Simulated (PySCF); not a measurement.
Ionisation and electron attachment of 2-methylallyl radical

Parent: 2-methylallyl radical, `[CH2]C(=C)C` (C4H7•, doublet). Optimised structure (Å), atoms numbered from 1:
```
C    -0.3270    1.3750   -0.4804
C     0.1197    0.1346   -0.0402
C     1.4798   -0.1522    0.0437
C    -0.8830   -0.9310    0.3297
H    -1.3925    1.6086   -0.5405
H     0.3797    2.1534   -0.7791
H     1.8369   -1.1223    0.3975
H     2.2294    0.5898   -0.2428
H    -1.8551   -0.4955    0.6007
H    -1.0503   -1.6156   -0.5177
H    -0.5317   -1.5374    1.1772
```

Level of theory: ωB97X-D3(BJ)/ma-def2-TZVP single points in PySCF, grid level 2; every species was optimised with PBE0-D3(BJ)/ma-def2-SVP. The prefix ma- adds one diffuse s and one diffuse p function on all atoms but H. Thermal corrections: PBE0-D3(BJ)/ma-def2-SVP frequencies, unscaled, ideal gas at 298.15 K and 1 bar, quasi-RRHO entropy.

Frontier levels of the parent: HOMO -8.00 eV, LUMO -0.05 eV.

Oxidation to the singlet cation:
```
Vertical ionisation energy (electronic)              : 7.94 eV
Adiabatic ionisation energy (with zero-point energy) : 7.92 eV
Adiabatic, electronic part                           : 7.86 eV
Vertical gap at the product's structure              : 7.79 eV
Inner reorganisation energy (four-point)             : 146 meV
Relaxation of product / of parent                    : 77 / 70 meV
Largest changes of atomic charge                     : C3 0.31, C1 0.31
Distances that move most (Å)                         : C2–C4 1.509 → 1.498
Potential in acetonitrile                            : 5.44 V absolute, 0.90 V against Fc+/Fc computed at 4.54 V (solvation -8 → -249 kJ/mol)
```

Vertical ionisation energy to the triplet cation: 9.96 eV. This state was not relaxed.

Reduction to the singlet anion:
- Vertical electron affinity (electronic): 0.31 eV
- Adiabatic electron affinity (with zero-point energy): 0.45 eV
- Adiabatic, electronic part: 0.38 eV
- Vertical gap at the product's structure: 0.47 eV
- Inner reorganisation energy (four-point): 154 meV
- Relaxation of product / of parent: 68 / 86 meV
- Largest changes of atomic charge: C3 -0.37, C1 -0.36
- Distances that move most (Å): C2–C4 1.509 → 1.521; C1–C2 1.390 → 1.398; C2–C3 1.393 → 1.398
- Potential in acetonitrile: 2.85 V absolute, -1.69 V against Fc+/Fc computed at 4.54 V (solvation -8 → -242 kJ/mol)

Vertical electron affinity to the triplet anion: -1.64 eV. The extra electron is not bound at this structure, the number hangs on the basis, and the ion was not relaxed.

Solvents are IEF-PCM continua (electrostatics only, gas-phase structures); absolute potentials refer to an electron at rest in vacuum. Fc+/Fc in acetonitrile, 4.54 V, is ωB97X-D3(BJ)/ma-def2-TZVP on PBE0-D3(BJ)/def2-SVP structures with GFN2-xTB thermal terms. Benchmark calculations put it near 5.0 V in acetonitrile and DMSO, so it is about 0.5 V low, and the value against it can read up to that much too high.

Measured values (NIST Chemistry WebBook, evaluated or the median of agreeing entries): vertical ionisation energy 7.95 eV (computed 7.94, difference -0.01); adiabatic ionisation energy 7.90 eV (computed 7.92, difference 0.02); adiabatic electron affinity 0.51 eV (computed 0.45, difference -0.06).

The PySCF run behind this (11 atoms in its input) needed 12 min of wall time on one thread of Arm Neoverse V1, with a peak memory of 0.63 GiB. The host was shared with other jobs, which can slow a run.
